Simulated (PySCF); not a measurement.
**C₂H₅F: NMR shifts and spin-spin couplings at several levels of theory**

Aim: compute the NMR shifts and spin-spin couplings of C₂H₅F (`CCF`) at several levels, and see how far they spread and what each costs.

Computed with PySCF 2.14.0, with density-fitted response routines of our own, on a single molecule in the gas phase. Atoms count from 0, in the outputs and in this text.

### Step 1. The molecule as given

8 atoms, charge 0, multiplicity 1; geometry from: GFN2-xTB. The atoms were then displaced at random by about 0.01 Å, so the start is not that level's minimum.

Bonds of the start (Å): C0–C1 1.49, C1–F2 1.37, C0–H3 1.08, C0–H4 1.12, C0–H5 1.07, C1–H6 1.10, C1–H7 1.09.

### Step 2. Optimising the geometry at PBE0-D3(BJ)/def2-SVP

What the job is given:

```
{"job": {"xc": "PBE0", "basis": "def2-SVP", "d3": "d3bj", "grid": 1, "shake": 0.01, "kind": "geom"}, "charge": 0, "multiplicity": 1}
C     -0.758390    -0.038260    -0.045780
C      0.730010    -0.066000     0.013460
F      1.213050     1.142970     0.440770
H     -1.156740     0.203920     0.929930
H     -1.101890     0.758750    -0.748900
H     -1.162240    -0.965620    -0.396050
H      1.188440    -0.245160    -0.968710
H      1.102900    -0.809750     0.722810
```

The run is started by

```
> OMP_NUM_THREADS=1 python probes_run.py task.json out
```

This one command runs all jobs of the session in turn.

Log:

```text
step   0  E = -178.72957542  max force = 0.025927
step   1  E = -178.73137417  max force = 0.002336
step   2  E = -178.73141006  max force = 0.000276
step   3  E = -178.73141376  max force = 0.000320
optimisation converged
```

It took 4.3 s on 1 thread of Arm Neoverse V2, shared host; peak memory 0.3 GiB.

Step by step:

| step | energy from step 0 (eV) | largest force component (eV/Å) |
| --- | --- | --- |
| 0 | 0.0000 | 1.3332 |
| 1 | -0.0489 | 0.1201 |
| 2 | -0.0499 | 0.0142 |
| 3 | -0.0500 | 0.0165 |

Distances of close pairs at the start and the end, largest changes first:

| bond | before (Å) | after (Å) | change (Å) |
| --- | --- | --- | --- |
| C0–H5 | 1.070 | 1.100 | +0.030 |
| C0–H3 | 1.081 | 1.100 | +0.019 |
| C0–H4 | 1.117 | 1.100 | -0.017 |
| C0–C1 | 1.490 | 1.506 | +0.017 |
| C1–H7 | 1.093 | 1.104 | +0.011 |
| C1–H6 | 1.099 | 1.104 | +0.006 |
| C1–F2 | 1.370 | 1.374 | +0.004 |

The final coordinates are the input of the step that follows.

| at the end point | value |
| --- | --- |
| point group (found at 0.08 Å tolerance) | Cs |
| rotational constants (GHz, main isotopes) | 36.539, 9.449, 8.298 |
| dipole moment (D) | 1.77 |

### Step 3. Shielding tensors: PBE0/6-31G*

What the job is given:

```
{"job": {"kind": "nmr", "xc": "PBE0", "basis": "6-31G*", "pop": true}, "charge": 0, "multiplicity": 1}
C     -0.760161    -0.027947    -0.019259
C      0.745424    -0.049286     0.025970
F      1.226834     1.173590     0.427646
H     -1.175747     0.193493     0.974904
H     -1.115288     0.742590    -0.719891
H     -1.150616    -1.002258    -0.348982
H      1.170202    -0.277542    -0.967598
H      1.111542    -0.814283     0.733363
```

With the program's defaults for keys left out, this is: GIAO PBE0/6-31G* NMR shielding, non-relativistic, gas phase.

Log:

```text
coarse grid: 6360 points
cycle   1  E = -178.8239671285  dE =  9.481e-02  |g| = 4.890e-01  |ddm| = 2.224e+00
cycle   2  E = -178.8013561977  dE =  2.261e-02  |g| = 6.347e-01  |ddm| = 8.535e-01
cycle   3  E = -178.8676741983  dE = -6.632e-02  |g| = 4.851e-02  |ddm| = 4.827e-01
cycle   4  E = -178.8681243985  dE = -4.502e-04  |g| = 1.856e-02  |ddm| = 4.779e-02
cycle   5  E = -178.8682065716  dE = -8.217e-05  |g| = 1.927e-03  |ddm| = 1.616e-02
cycle   6  E = -178.8682073297  dE = -7.581e-07  |g| = 5.017e-04  |ddm| = 1.672e-03
final grid: 60880 points
cycle   7  E = -178.8559346638  dE = -1.242e-05  |g| = 6.898e-03  |ddm| = 1.191e-02
cycle   8  E = -178.8559288107  dE =  5.853e-06  |g| = 9.027e-03  |ddm| = 1.162e-02
cycle   9  E = -178.8559455550  dE = -1.674e-05  |g| = 7.062e-04  |ddm| = 6.198e-03
cycle  10  E = -178.8559456497  dE = -9.476e-08  |g| = 1.009e-04  |ddm| = 6.308e-04
cycle  11  E = -178.8559456515  dE = -1.737e-09  |g| = 1.718e-05  |ddm| = 7.231e-05
cycle  12  E = -178.8559456515  dE = -5.542e-11  |g| = 7.493e-06  |ddm| = 1.790e-05
converged SCF energy = -178.8559456515

GIAO shielding tensors (ppm)
atom      isotropic    diamagn.    paramagn.     s11        s22        s33       span
  0 C      176.884     248.816     -71.931    161.791    177.260    191.603     29.812
  1 C      119.381     240.030    -120.649     84.197    100.492    173.454     89.257
  2 F      419.805     468.840     -49.035    386.351    415.890    457.173     70.822
  3 H       30.536      29.236       1.300     27.292     28.786     35.529      8.238
  4 H       30.534      29.239       1.295     27.302     28.785     35.515      8.213
  5 H       31.191      29.240       1.951     28.106     28.763     36.705      8.599
  6 H       27.484      27.943      -0.458     23.295     27.863     31.295      8.000
  7 H       27.482      27.928      -0.446     23.310     27.854     31.282      7.971
```

Run time: 2.2 s. Hardware: 1 thread of Arm Neoverse V2, shared host; peak memory 0.32 GiB.

The references, computed at this level on geometries of the same kind, shield at (ppm): ¹H TMS 31.96, ¹³C TMS 194.1, ¹⁹F CFCl3 198.9. Their shielding less the atom's gives the shift. The references are single molecules in the gas phase, so shifts against H2O, NH3, PH3, H3PO4 or CFCl3 are not on the usual liquid scales and can be off by tens of ppm. Atoms listed in one row are averaged.

| atoms | environment | σ (ppm) | δ (ppm) |
| --- | --- | --- | --- |
| C1 | sp3 CH2 bonded to F | 119.4 | 74.8 |
| C0 | methyl carbon | 176.9 | 17.3 |
| H6, H7 | hydrogen on an sp3 CH2 bonded to F | 27.48 | 4.48 |
| H3, H4, H5 | hydrogen on a methyl carbon | 30.75 | 1.21 |
| F2 | fluorine on an sp3 carbon | 419.8 | -220.9 |

Charges from the same density, by scheme (e):

| atoms | Mulliken | IAO | Hirshfeld | ESP fit |
| --- | --- | --- | --- | --- |
| C0 | -0.57 | -0.43 | -0.11 | -0.28 |
| C1 | 0.05 | 0.05 | 0.04 | 0.29 |
| F2 | -0.34 | -0.32 | -0.13 | -0.26 |

Mayer bond orders: C0–C1 1.00, C1–F2 0.90.

### Step 4. Nuclear shieldings: PBE0/6-311+G(2d,p)

Same as in step 3 but for these lines:

```diff
@@ -1,2 +1,2 @@
-{"job": {"kind": "nmr", "xc": "PBE0", "basis": "6-31G*", "pop": true}, "charge": 0, "multiplicity": 1}
+{"job": {"kind": "nmr", "xc": "PBE0", "basis": "6-311+G(2d,p)", "pop": true}, "charge": 0, "multiplicity": 1}
 C     -0.760161    -0.027947    -0.019259
```

With the program's defaults for keys left out, this is: GIAO PBE0/6-311+G(2d,p) NMR shielding, non-relativistic, gas phase.

Log:

```text
coarse grid: 6360 points
cycle   1  E = -178.8821904725  dE =  9.507e-02  |g| = 4.640e-01  |ddm| = 1.901e+00
cycle   2  E = -178.8532079312  dE =  2.898e-02  |g| = 6.574e-01  |ddm| = 6.121e-01
cycle   3  E = -178.9198060787  dE = -6.660e-02  |g| = 5.793e-02  |ddm| = 3.481e-01
cycle   4  E = -178.9203272779  dE = -5.212e-04  |g| = 2.409e-02  |ddm| = 3.964e-02
cycle   5  E = -178.9204533610  dE = -1.261e-04  |g| = 2.988e-03  |ddm| = 1.480e-02
cycle   6  E = -178.9204550098  dE = -1.649e-06  |g| = 2.491e-04  |ddm| = 2.070e-03
final grid: 60880 points
cycle   7  E = -178.9229127739  dE = -3.272e-05  |g| = 5.796e-03  |ddm| = 2.136e-02
cycle   8  E = -178.9229099331  dE =  2.841e-06  |g| = 6.981e-03  |ddm| = 7.175e-03
cycle   9  E = -178.9229207178  dE = -1.078e-05  |g| = 8.353e-04  |ddm| = 3.846e-03
cycle  10  E = -178.9229208100  dE = -9.219e-08  |g| = 2.485e-04  |ddm| = 5.063e-04
cycle  11  E = -178.9229208192  dE = -9.226e-09  |g| = 2.162e-05  |ddm| = 1.207e-04
cycle  12  E = -178.9229208193  dE = -8.794e-11  |g| = 5.363e-06  |ddm| = 2.038e-05
converged SCF energy = -178.9229208193

GIAO shielding tensors (ppm)
atom      isotropic    diamagn.    paramagn.     s11        s22        s33       span
  0 C      169.120     244.961     -75.842    152.532    169.585    185.241     32.709
  1 C      107.522     240.664    -133.143     68.845     86.572    167.148     98.303
  2 F      411.355     464.489     -53.134    383.481    397.624    452.961     69.480
  3 H       30.124      29.184       0.940     26.975     28.283     35.114      8.139
  4 H       30.123      29.177       0.945     26.985     28.283     35.101      8.116
  5 H       30.584      29.330       1.255     27.424     27.844     36.485      9.061
  6 H       27.099      28.899      -1.800     22.982     27.466     30.849      7.867
  7 H       27.097      28.889      -1.792     22.999     27.457     30.835      7.836
```

Wall time 4.5 s (1 thread of Arm Neoverse V2, shared host); peak memory 0.46 GiB.

In short: δ C1 78.9, C0 17.3, F2 -236.6, H6 4.41, H3 1.23 ppm (means over like atoms).

### Step 5. NMR shieldings: PBE0/def2-SVP

Same as in step 4 but for these lines:

```diff
@@ -1,2 +1,2 @@
-{"job": {"kind": "nmr", "xc": "PBE0", "basis": "6-311+G(2d,p)", "pop": true}, "charge": 0, "multiplicity": 1}
+{"job": {"kind": "nmr", "xc": "PBE0", "basis": "def2-SVP", "pop": true}, "charge": 0, "multiplicity": 1}
 C     -0.760161    -0.027947    -0.019259
```

Method: GIAO PBE0/def2-SVP NMR shielding, non-relativistic, gas phase.

Log:

```text
coarse grid: 6360 points
cycle   1  E = -178.6643466732  dE =  7.827e-02  |g| = 4.687e-01  |ddm| = 2.513e+00
cycle   2  E = -178.6424527248  dE =  2.189e-02  |g| = 6.103e-01  |ddm| = 8.819e-01
cycle   3  E = -178.7041423039  dE = -6.169e-02  |g| = 4.551e-02  |ddm| = 5.011e-01
cycle   4  E = -178.7044999333  dE = -3.576e-04  |g| = 1.982e-02  |ddm| = 4.712e-02
cycle   5  E = -178.7045950949  dE = -9.516e-05  |g| = 2.251e-03  |ddm| = 1.816e-02
cycle   6  E = -178.7045961424  dE = -1.048e-06  |g| = 3.858e-04  |ddm| = 1.867e-03
final grid: 60880 points
cycle   7  E = -178.7285984493  dE = -1.319e-05  |g| = 6.158e-03  |ddm| = 1.481e-02
cycle   8  E = -178.7285940898  dE =  4.360e-06  |g| = 7.851e-03  |ddm| = 1.083e-02
cycle   9  E = -178.7286074241  dE = -1.333e-05  |g| = 6.705e-04  |ddm| = 5.869e-03
cycle  10  E = -178.7286075053  dE = -8.116e-08  |g| = 9.443e-05  |ddm| = 6.399e-04
cycle  11  E = -178.7286075068  dE = -1.542e-09  |g| = 1.430e-05  |ddm| = 6.900e-05
cycle  12  E = -178.7286075069  dE = -3.735e-11  |g| = 6.754e-06  |ddm| = 1.693e-05
converged SCF energy = -178.7286075069

GIAO shielding tensors (ppm)
atom      isotropic    diamagn.    paramagn.     s11        s22        s33       span
  0 C      177.353     246.789     -69.436    162.351    178.059    191.649     29.298
  1 C      118.640     241.179    -122.540     81.438     99.068    175.412     93.974
  2 F      423.985     468.960     -44.975    386.653    424.493    460.809     74.156
  3 H       30.045      29.628       0.417     26.793     28.054     35.288      8.495
  4 H       30.042      29.655       0.388     26.798     28.054     35.275      8.477
  5 H       30.609      29.642       0.967     27.396     27.841     36.589      9.193
  6 H       27.134      29.010      -1.876     23.034     27.308     31.060      8.026
  7 H       27.132      28.971      -1.839     23.051     27.299     31.046      7.996
```

Wall time 2.6 s (1 thread of Arm Neoverse V2, shared host); peak memory 0.46 GiB.

This run: δ C1 75.1, C0 16.4, F2 -209.3, H6 4.21, H3 1.11 ppm (means over like atoms).

### Step 6. Shielding tensors: PBE0/def2-TZVP

Same as in step 5 but for these lines:

```diff
@@ -1,2 +1,2 @@
-{"job": {"kind": "nmr", "xc": "PBE0", "basis": "def2-SVP", "pop": true}, "charge": 0, "multiplicity": 1}
+{"job": {"kind": "nmr", "xc": "PBE0", "basis": "def2-TZVP", "pop": true}, "charge": 0, "multiplicity": 1}
 C     -0.760161    -0.027947    -0.019259
```

Method: GIAO PBE0/def2-TZVP NMR shielding, non-relativistic, gas phase.

Log:

```text
coarse grid: 6360 points
cycle   1  E = -178.9013736282  dE =  9.246e-02  |g| = 4.716e-01  |ddm| = 1.787e+00
cycle   2  E = -178.8733736720  dE =  2.800e-02  |g| = 6.601e-01  |ddm| = 7.663e-01
cycle   3  E = -178.9399721099  dE = -6.660e-02  |g| = 5.643e-02  |ddm| = 4.663e-01
cycle   4  E = -178.9404597215  dE = -4.876e-04  |g| = 2.504e-02  |ddm| = 4.035e-02
cycle   5  E = -178.9405957136  dE = -1.360e-04  |g| = 2.914e-03  |ddm| = 1.562e-02
cycle   6  E = -178.9405972822  dE = -1.569e-06  |g| = 2.760e-04  |ddm| = 2.264e-03
final grid: 60880 points
cycle   7  E = -178.9389530714  dE = -4.043e-05  |g| = 5.804e-03  |ddm| = 2.690e-02
cycle   8  E = -178.9389502206  dE =  2.851e-06  |g| = 6.947e-03  |ddm| = 7.254e-03
cycle   9  E = -178.9389607629  dE = -1.054e-05  |g| = 8.290e-04  |ddm| = 3.928e-03
cycle  10  E = -178.9389608518  dE = -8.886e-08  |g| = 2.549e-04  |ddm| = 6.664e-04
cycle  11  E = -178.9389608617  dE = -9.886e-09  |g| = 2.297e-05  |ddm| = 1.664e-04
cycle  12  E = -178.9389608618  dE = -9.862e-11  |g| = 5.498e-06  |ddm| = 2.103e-05
converged SCF energy = -178.9389608618

GIAO shielding tensors (ppm)
atom      isotropic    diamagn.    paramagn.     s11        s22        s33       span
  0 C      168.800     246.485     -77.686    152.840    168.613    184.946     32.107
  1 C      105.879     238.926    -133.047     66.681     84.553    166.401     99.720
  2 F      410.994     466.136     -55.142    380.638    399.260    453.083     72.445
  3 H       30.119      29.467       0.652     26.981     28.295     35.081      8.100
  4 H       30.119      29.471       0.648     26.992     28.295     35.069      8.077
  5 H       30.562      29.477       1.085     27.461     27.821     36.406      8.945
  6 H       27.094      28.737      -1.643     22.995     27.495     30.791      7.796
  7 H       27.092      28.726      -1.634     23.012     27.487     30.777      7.765
```

Run time: 5.3 s. Hardware: 1 thread of Arm Neoverse V2, shared host; peak memory 0.49 GiB.

Key values: δ C1 80.8, C0 17.9, F2 -232.1, H6 4.39, H3 1.21 ppm (means over like atoms).

### Step 7. Shielding tensors: PBE0/cc-pVDZ

Same as in step 6 but for these lines:

```diff
@@ -1,2 +1,2 @@
-{"job": {"kind": "nmr", "xc": "PBE0", "basis": "def2-TZVP", "pop": true}, "charge": 0, "multiplicity": 1}
+{"job": {"kind": "nmr", "xc": "PBE0", "basis": "cc-pVDZ", "pop": true}, "charge": 0, "multiplicity": 1}
 C     -0.760161    -0.027947    -0.019259
```

With the program's defaults for keys left out, this is: GIAO PBE0/cc-pVDZ NMR shielding, non-relativistic, gas phase.

Log:

```text
coarse grid: 6360 points
cycle   1  E = -178.8253485689  dE =  1.169e-01  |g| = 4.756e-01  |ddm| = 4.613e+00
cycle   2  E = -178.8027565732  dE =  2.259e-02  |g| = 6.201e-01  |ddm| = 1.375e+00
cycle   3  E = -178.8661446234  dE = -6.339e-02  |g| = 4.798e-02  |ddm| = 7.358e-01
cycle   4  E = -178.8665508287  dE = -4.062e-04  |g| = 2.024e-02  |ddm| = 1.005e-01
cycle   5  E = -178.8666494199  dE = -9.859e-05  |g| = 2.166e-03  |ddm| = 3.505e-02
cycle   6  E = -178.8666503692  dE = -9.493e-07  |g| = 4.149e-04  |ddm| = 3.494e-03
final grid: 60880 points
cycle   7  E = -178.8694256170  dE = -1.274e-05  |g| = 6.634e-03  |ddm| = 3.719e-02
cycle   8  E = -178.8694203875  dE =  5.229e-06  |g| = 8.521e-03  |ddm| = 2.294e-02
cycle   9  E = -178.8694360642  dE = -1.568e-05  |g| = 7.415e-04  |ddm| = 1.220e-02
cycle  10  E = -178.8694361629  dE = -9.869e-08  |g| = 1.171e-04  |ddm| = 1.150e-03
cycle  11  E = -178.8694361652  dE = -2.301e-09  |g| = 1.527e-05  |ddm| = 1.450e-04
cycle  12  E = -178.8694361653  dE = -4.195e-11  |g| = 7.241e-06  |ddm| = 3.461e-05
converged SCF energy = -178.8694361653

GIAO shielding tensors (ppm)
atom      isotropic    diamagn.    paramagn.     s11        s22        s33       span
  0 C      178.565     246.618     -68.053    162.936    178.574    194.186     31.249
  1 C      120.624     241.728    -121.105     83.691    101.505    176.674     92.983
  2 F      415.616     469.221     -53.604    382.853    411.504    452.492     69.639
  3 H       29.960      29.560       0.401     26.855     27.996     35.030      8.175
  4 H       29.959      29.586       0.373     26.862     27.998     35.018      8.156
  5 H       30.498      29.587       0.912     27.412     27.809     36.274      8.862
  6 H       26.984      29.075      -2.091     22.833     27.214     30.904      8.072
  7 H       26.981      29.036      -2.054     22.850     27.205     30.889      8.040
```

Wall time 2.7 s (1 thread of Arm Neoverse V2, shared host); peak memory 0.36 GiB.

This run: δ C1 76.1, C0 18.2, F2 -214.7, H6 4.31, H3 1.15 ppm (means over like atoms).

### Step 8. Shielding tensors: PBE0/cc-pVTZ

Same as in step 7 but for these lines:

```diff
@@ -1,2 +1,2 @@
-{"job": {"kind": "nmr", "xc": "PBE0", "basis": "cc-pVDZ", "pop": true}, "charge": 0, "multiplicity": 1}
+{"job": {"kind": "nmr", "xc": "PBE0", "basis": "cc-pVTZ", "pop": true}, "charge": 0, "multiplicity": 1}
 C     -0.760161    -0.027947    -0.019259
```

Level: GIAO PBE0/cc-pVTZ NMR shielding, non-relativistic, gas phase.

Log:

```text
coarse grid: 6360 points
cycle   1  E = -178.8950369627  dE =  8.970e-02  |g| = 4.746e-01  |ddm| = 5.158e+00
cycle   2  E = -178.8689640798  dE =  2.607e-02  |g| = 6.574e-01  |ddm| = 1.374e+00
cycle   3  E = -178.9338630658  dE = -6.490e-02  |g| = 5.438e-02  |ddm| = 7.735e-01
cycle   4  E = -178.9343151425  dE = -4.521e-04  |g| = 2.487e-02  |ddm| = 1.094e-01
cycle   5  E = -178.9344475569  dE = -1.324e-04  |g| = 2.896e-03  |ddm| = 3.855e-02
cycle   6  E = -178.9344490805  dE = -1.524e-06  |g| = 3.210e-04  |ddm| = 4.226e-03
final grid: 60880 points
cycle   7  E = -178.9314777444  dE = -4.867e-05  |g| = 6.606e-03  |ddm| = 8.443e-02
cycle   8  E = -178.9314730296  dE =  4.715e-06  |g| = 8.378e-03  |ddm| = 2.222e-02
cycle   9  E = -178.9314871693  dE = -1.414e-05  |g| = 9.114e-04  |ddm| = 1.134e-02
cycle  10  E = -178.9314872830  dE = -1.136e-07  |g| = 2.425e-04  |ddm| = 1.394e-03
cycle  11  E = -178.9314872925  dE = -9.559e-09  |g| = 2.420e-05  |ddm| = 3.238e-04
cycle  12  E = -178.9314872926  dE = -1.058e-10  |g| = 6.239e-06  |ddm| = 4.126e-05
converged SCF energy = -178.9314872926

GIAO shielding tensors (ppm)
atom      isotropic    diamagn.    paramagn.     s11        s22        s33       span
  0 C      169.615     244.856     -75.241    153.393    169.714    185.739     32.345
  1 C      107.320     235.912    -128.592     68.960     86.342    166.657     97.697
  2 F      410.013     468.424     -58.410    378.110    399.387    452.543     74.433
  3 H       29.922      29.441       0.481     26.750     28.012     35.003      8.253
  4 H       29.921      29.445       0.477     26.761     28.013     34.990      8.230
  5 H       30.364      29.363       1.001     27.184     27.572     36.336      9.151
  6 H       26.919      28.677      -1.758     22.793     27.274     30.689      7.896
  7 H       26.917      28.661      -1.745     22.810     27.265     30.675      7.865
```

Wall time 7.4 s (1 thread of Arm Neoverse V2, shared host); peak memory 0.61 GiB.

Key values: δ C1 80.0, C0 17.7, F2 -227.4, H6 4.37, H3 1.22 ppm (means over like atoms).

### Step 9. Nuclear shieldings: PBE0/aug-cc-pVDZ

Same as in step 8 but for these lines:

```diff
@@ -1,2 +1,2 @@
-{"job": {"kind": "nmr", "xc": "PBE0", "basis": "cc-pVTZ", "pop": true}, "charge": 0, "multiplicity": 1}
+{"job": {"kind": "nmr", "xc": "PBE0", "basis": "aug-cc-pVDZ", "pop": true}, "charge": 0, "multiplicity": 1}
 C     -0.760161    -0.027947    -0.019259
```

With the program's defaults for keys left out, this is: GIAO PBE0/aug-cc-pVDZ NMR shielding, non-relativistic, gas phase.

Log:

```text
coarse grid: 6360 points
cycle   1  E = -178.8498106093  dE =  1.066e-01  |g| = 4.223e-01  |ddm| = 5.204e+00
cycle   2  E = -178.8264256339  dE =  2.338e-02  |g| = 5.825e-01  |ddm| = 1.189e+00
cycle   3  E = -178.8836909619  dE = -5.727e-02  |g| = 5.378e-02  |ddm| = 6.365e-01
cycle   4  E = -178.8841834605  dE = -4.925e-04  |g| = 1.990e-02  |ddm| = 1.048e-01
cycle   5  E = -178.8842753725  dE = -9.191e-05  |g| = 2.410e-03  |ddm| = 3.485e-02
cycle   6  E = -178.8842765564  dE = -1.184e-06  |g| = 2.082e-04  |ddm| = 3.786e-03
final grid: 60880 points
cycle   7  E = -178.8870772294  dE = -1.468e-05  |g| = 6.602e-03  |ddm| = 6.796e-02
cycle   8  E = -178.8870720719  dE =  5.158e-06  |g| = 8.470e-03  |ddm| = 2.497e-02
cycle   9  E = -178.8870875696  dE = -1.550e-05  |g| = 8.805e-04  |ddm| = 1.243e-02
cycle  10  E = -178.8870877059  dE = -1.363e-07  |g| = 1.428e-04  |ddm| = 1.219e-03
cycle  11  E = -178.8870877093  dE = -3.427e-09  |g| = 1.617e-05  |ddm| = 1.847e-04
cycle  12  E = -178.8870877093  dE = -5.434e-11  |g| = 4.733e-06  |ddm| = 3.456e-05
converged SCF energy = -178.8870877093

GIAO shielding tensors (ppm)
atom      isotropic    diamagn.    paramagn.     s11        s22        s33       span
  0 C      177.569     216.024     -38.454    162.222    177.831    192.655     30.432
  1 C      118.582     212.707     -94.125     80.615     98.515    176.615     96.000
  2 F      415.447     469.816     -54.369    388.692    403.677    453.971     65.278
  3 H       29.935      26.022       3.913     26.807     28.075     34.923      8.116
  4 H       29.934      25.994       3.940     26.815     28.076     34.911      8.095
  5 H       30.345      26.451       3.894     27.168     27.596     36.271      9.103
  6 H       26.873      27.431      -0.558     22.733     27.234     30.654      7.921
  7 H       26.871      27.425      -0.554     22.749     27.224     30.640      7.891
```

Wall time 4.7 s (1 thread of Arm Neoverse V2, shared host); peak memory 0.48 GiB.

Key values: δ C1 76.5, C0 17.5, F2 -221.3, H6 4.52, H3 1.32 ppm (means over like atoms).

[end of part 1 of 2]
